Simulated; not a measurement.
Results of r²SCAN (PAW) for 2H MoSe2.

Run with plane-wave cutoff 560 eV, 12×12×4 k mesh (along the axes of the cell as run), Fermi–Dirac smearing 0.01 eV, no spin polarisation, scalar-relativistic PAW data made under PBE.

Cell (measured lattice):

```
MoSe2
1.0
   -1.64450    -2.84836     0.00000
   -1.64450     2.84836     0.00000
    0.00000     0.00000   -12.92700
Mo Se
2 4
Cartesian
 -1.64450   0.94945  -3.23175
 -1.64450  -0.94945  -9.69525
 -1.64450   0.94945 -11.36283
 -1.64450  -0.94945  -4.89933
 -1.64450  -0.94945  -1.56417
 -1.64450   0.94945  -8.02767
```

Problem. Predict the band gap, smallest direct gap on the k points sampled and direct gap at Γ.

Solution. 
band gap: 0.94 eV
smallest direct gap on the k points sampled: 1.54 eV
direct gap at Γ: 2.60 eV

Note: cell and atoms aren't relaxed at this level (largest force component 0.17 eV/Å, pressure 1.9 GPa).

Spin–orbit coupling is not included.

Computed values are for the static lattice.
